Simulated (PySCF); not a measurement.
Species: 1-chloro-2-methylpropene, C4H7Cl.
Atom-mapped SMILES: `[CH3:1][C:2]([CH3:3])=[CH:4][Cl:5]` (hydrogens: H6, H7, H8 on C1; H9, H10, H11 on C3; H12 on C4)

The same species was optimised twice, with GFN2-xTB and with PBE0-D3(BJ)/def2-SVP (PySCF), and the same property calculations (PySCF, gas phase) were run on both structures.

```
    coordinate  GFN2-xTB  PBE0-D3(BJ)/def2-SVP  change
     C1–H7 (Å)     1.089                 1.103  +0.014
     C1–H8 (Å)     1.089                 1.103  +0.014
    C3–H10 (Å)     1.090                 1.103  +0.013
    C4–H12 (Å)     1.078                 1.092  +0.014
     C2=C4 (Å)     1.325                 1.339  +0.014
    C3–H11 (Å)     1.089                 1.103  +0.014
     C1–H6 (Å)     1.086                 1.099  +0.013
     C3–H9 (Å)     1.086                 1.097  +0.011
    C4–Cl5 (Å)     1.727                 1.730  +0.003
     C2–C3 (Å)     1.496                 1.495  -0.001
     C1–C2 (Å)     1.499                 1.499   0.000
  H7–C1–H8 (°)     107.7                 106.7    -1.0
H10–C3–H11 (°)     107.7                 106.7    -1.0
  C1–C2–C3 (°)     115.6                 116.6    +1.0
  C2–C1–H6 (°)     111.4                 112.3    +0.9
  C1–C2–C4 (°)     120.3                 119.4    -0.9
  C2–C1–H8 (°)     110.0                 110.7    +0.7
 C2–C4–H12 (°)     123.2                 122.5    -0.7
  C2–C1–H7 (°)     109.9                 110.6    +0.7
```

Rotational constants: A = 8572, B = 2277, C = 1840 MHz (GFN2-xTB) against A = 8443, B = 2255, C = 1820 MHz (PBE0-D3(BJ)/def2-SVP). Atoms that the bonding makes alike are paired by their places after alignment.

On the GFN2-xTB structure: HOMO (eV) -6.92 [PBE0/pcSseg-1]; LUMO (eV) 0.30 [PBE0/pcSseg-1]; dipole (D) 2.07 [PBE0/pcSseg-1]; GIAO shielding of C1 (ppm) 161.6 [PBE0/pcSseg-1]; GIAO shielding of C2 (ppm) 43.7 [PBE0/pcSseg-1]; GIAO shielding of C3 (ppm) 166.6 [PBE0/pcSseg-1]; GIAO shielding of C4 (ppm) 63.1 [PBE0/pcSseg-1]; GIAO shielding of Cl5 (ppm) 771.7 [PBE0/pcSseg-1].

Task: What do these properties become on the PBE0-D3(BJ)/def2-SVP structure?

Result: 
```
                                    property          level  on GFN2-xTB  on PBE0-D3(BJ)/def2-SVP  change
                                   HOMO (eV)  PBE0/pcSseg-1        -6.92                    -6.89   +0.03
                                   LUMO (eV)  PBE0/pcSseg-1         0.30                     0.19   -0.11
                                  dipole (D)  PBE0/pcSseg-1         2.07                     2.06   -0.01
energy, GFN2-xTB geometry as zero (kcal/mol)  PBE0/pcSseg-1          0.0                     -0.2    -0.2
                  GIAO shielding of C1 (ppm)  PBE0/pcSseg-1        161.6                    159.5    -2.1
                  GIAO shielding of C2 (ppm)  PBE0/pcSseg-1         43.7                     41.9    -1.8
                  GIAO shielding of C3 (ppm)  PBE0/pcSseg-1        166.6                    165.2    -1.4
                  GIAO shielding of C4 (ppm)  PBE0/pcSseg-1         63.1                     59.6    -3.5
                 GIAO shielding of Cl5 (ppm)  PBE0/pcSseg-1        771.7                    765.2    -6.5
```

The heavy atoms differ by 0.011 Å rms after alignment. Among all bonds C1–H6, C1–H7, C1–H8, C2=C4, C3–H10, C3–H11 and C4–H12 change most and about equally (+0.013 to +0.014 Å). Changes are differences of the printed values. Neither structure is proved a minimum here.

Wall-clock times with 12 atoms in the input: PBE0/pcSseg-1 NMR shielding (2 runs), 8.3 to 13 s each; PBE0-D3(BJ)/def2-SVP geometry optimisation, 32 s. They ran on one thread of Intel Xeon Platinum 8375C (where recorded). Each time covers all that its run computed. Some hosts were shared, so the times are rough.
